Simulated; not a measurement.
Start from `CC(=S)CF` and change one atom or group to get `NC(=S)CF`.

PBE0-D4/def2-TZVP geometries, multiplicity 1. Each molecule was computed in one conformer, which needn't be the lowest.

```tsv
property	`CC(=S)CF`
HOMO energy (PBE0/def2-TZVPP) / eV	-6.66
HOMO–LUMO gap (PBE/def2-TZVPP) / eV	2.31
HOMO–LUMO gap (ωB97M-V/def2-TZVPP) / eV	8.83
LUMO energy (ωB97M-V/def2-TZVPP) / eV	-0.05
zero-point energy (PBE0-D4/def2-TZVP) / kJ/mol	196.4
HOMO–LUMO gap (B3LYP/def2-TZVPP) / eV	4.02
```

Give the same properties after the change, and the shifts. (Estimate.)

The calculation gave: 
```json
{"property": "HOMO energy (PBE0/def2-TZVPP) / eV", "`NC(=S)CF`": "-6.41", "shift": "0.25"}
{"property": "HOMO–LUMO gap (PBE/def2-TZVPP) / eV", "`NC(=S)CF`": "3.28", "shift": "0.97"}
{"property": "HOMO–LUMO gap (ωB97M-V/def2-TZVPP) / eV", "`NC(=S)CF`": "9.71", "shift": "0.88"}
{"property": "LUMO energy (ωB97M-V/def2-TZVPP) / eV", "`NC(=S)CF`": "1.11", "shift": "1.16"}
{"property": "zero-point energy (PBE0-D4/def2-TZVP) / kJ/mol", "`NC(=S)CF`": "172.0", "shift": "-24.4"}
{"property": "HOMO–LUMO gap (B3LYP/def2-TZVPP) / eV", "`NC(=S)CF`": "4.93", "shift": "0.91"}
```

With PBE0 the HOMO rises by 0.25 eV and the LUMO rises by 1.17 eV, so the gap widens by about 0.92 eV. PBE moves the HOMO by 0.20 eV and ωB97M-V by 0.28 eV. The zero-point energy changes by -24.4 kJ/mol with -3 modes.

B3LYP here is the variant with VWN-RPA as its local correlation; programs differ in this.

Positive LUMOs are unbound, so they and the gaps depend on the basis.

Wall times of runs on species here (9 to 10 atoms): PBE0-D4/def2-TZVPP single point (2 runs), 2.2 to 3.8 s each; B97M-V/def2-TZVPP single point (2 runs), 7.5 to 14 s each; wB97M-V/def2-TZVPP single point (2 runs), 8.5 to 16 s each; PBE0-D4/def2-TZVP relaxation (2 runs), 32 to 34 s each; PBE0-D4/def2-TZVP vibrational analysis (2 runs), 2.3 to 3 min each. They ran on 2 to 4 threads of Arm Neoverse V1 or Arm Neoverse V2 (where recorded). Some hosts were shared with other jobs. The program was a development build.
